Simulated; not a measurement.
Reaction (substitution at a C–C bond): `CC(C)C(C)C(C)C` + H₂S → `CC(C)C(C)S` + `CCC`

Gas-phase electronic energies from the program, PBE0-D4/def2-TZVP geometries. CBS: MP2 limit from def2 TZ/QZ plus the TZ coupled-cluster correction, frozen cores. This one scheme is used for every species. Functionals use def2-TZVPP. B3LYP here is the variant with VWN-RPA as its local correlation; programs differ in this. One conformer a species, not always the lowest.

```tsv
species	B3LYP energy (Eh)
`CC(C)C(C)C(C)C`	-315.82805
H₂S	-399.42676
`CC(C)C(C)S`	-596.06674
`CCC`	-119.19521
```

Work out ΔE.

ΔE = (-596.06674) + (-119.19521) − (-315.82805) − (-399.42676) = -0.00714 Eh = -4.5 kcal/mol. CCSD(T)/CBS gives -0.3 kcal/mol.

Largest T1 diagnostic among the species: 0.009.

At CCSD(T), def2-SVP lies +2.3 kcal/mol from the extrapolated value and def2-TZVPP +0.9 kcal/mol. From BLYP to BHLYP (50 % exact exchange), in def2-TZVPP and without D4, ΔE moves by +2.3 kcal/mol.

Wall-clock times of runs on species here: PBE0-D4/def2-TZVP vibrational analysis (2 runs), 2.9 s to 1.7 min each. They ran on 2 threads (processor not recorded). Development build of the program.
